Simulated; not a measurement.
Pulling on the O3–H5 bond in CH2O2 (SMILES O=CO) (multiplicity 1 held, fragments rigid). Energies count from the point at 0.972 Å.
Geometry at that point (charge 0, multiplicity 1):
```xyz
5

O     -0.6135     0.9760     0.1578
C     -0.3736    -0.1900     0.0351
O      0.8480    -0.7119    -0.1686
H     -1.1167    -0.9967     0.0714
H      1.4829     0.0235    -0.1960
```

R- and RO- levels are restricted; in cc, def2 and unpolarised 6-31G sets they are followed outwards from rest. U- levels take the lowest unrestricted solution at each point, which mixes spins at long bonds. Active spaces are followed from a long bond inwards. Curves can end on different states.

Cores are frozen in the correlated methods.

Codes used: the program with Gaussian orbitals.

Energies in kcal/mol.

| R (Å) | U-HF/cc-pVDZ | U-MP2/cc-pVDZ | U-CCSD/cc-pVDZ | R-CCSDT(Q)/cc-pVDZ | FIC-MRCISD+Q on CASSCF(4,3)/cc-pVDZ |
|---|---|---|---|---|---|
| 0.778 | 31.2 | 36.3 | 35.8 | 36.3 | 35.9 |
| 0.875 | 4.6 | 7.2 | 6.9 | 7.2 | 7.0 |
| 0.972 | 0.0 | 0.0 | 0.0 | 0.0 | 0.0 |
| 1.069 | 6.8 | 4.2 | 4.4 | 4.1 | 4.3 |
| 1.166 | 19.3 | 14.1 | 14.5 | 13.8 | 14.2 |
| 1.312 | 42.4 | 33.1 | 33.6 | 32.1 | 33.0 |
| 1.458 | 64.7 | 64.1 | 53.3 | 50.7 | 51.9 |
| 1.701 | 80.6 | 101.0 | 82.3 | 76.4 | 78.3 |
| 1.944 | 84.8 | 112.4 | 101.5 | 94.0 | 95.8 |
| 2.235 | 85.9 | 116.4 | 110.6 | 105.3 | 106.6 |
| 2.624 | 86.0 | 117.7 | 112.9 | 110.3 | 111.7 |
| 3.110 | 86.0 | 118.2 | 113.4 | 111.5 | 113.3 |

Doubts at one or more of the structures used: a spin-contaminated determinant (U-HF/cc-pVDZ, U-MP2/cc-pVDZ, U-CCSD/cc-pVDZ); T1 above 0.05 (U-CCSD/cc-pVDZ, R-CCSDT(Q)/cc-pVDZ); a restricted determinant that unrestricted orbitals would lower (R-CCSDT(Q)/cc-pVDZ); other coupled-cluster roots lie near (R-CCSDT(Q)/cc-pVDZ); active orbitals that take no part (FIC-MRCISD+Q on CASSCF(4,3)/cc-pVDZ).
